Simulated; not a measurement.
System: CN (charge 0, doublet). SMILES: [C][N]
Geometry from a B3LYP-D3(BJ)/def2-TZVP optimisation:
```xyz
2

C      0.0000     0.0000    -0.6258
N      0.0000     0.0000     0.5364
```
Charge 0, spin multiplicity 2.

Parts of the frozen-core correlation energy in cc-pVDZ (hartree). Frozen orbitals: 2; correlated occupied orbitals by spin: 5 and 4; virtual: 21 and 22. Open shells are spin-unrestricted. Spin-orbit coupling is left out. No relativistic terms.

```
term                           value
-------------------------  ---------
reference (HF)             -92.21304
MP2 opposite-spin           -0.15988
MP2 same-spin                      …
CCSD correlation                   …
(T)                                …
CCSDT minus CCSD(T)         -0.00241
CCSDT(Q) minus CCSD(T)      -0.00436
T1 diagnostic                  0.087
largest doubles amplitude      0.106
<S^2> of the reference         1.113
```

Q: Some entries are withheld; supply them.

A: 
- MP2 same-spin, value: -0.06418
- CCSD correlation, value: -0.26292
- (T), value: -0.01218
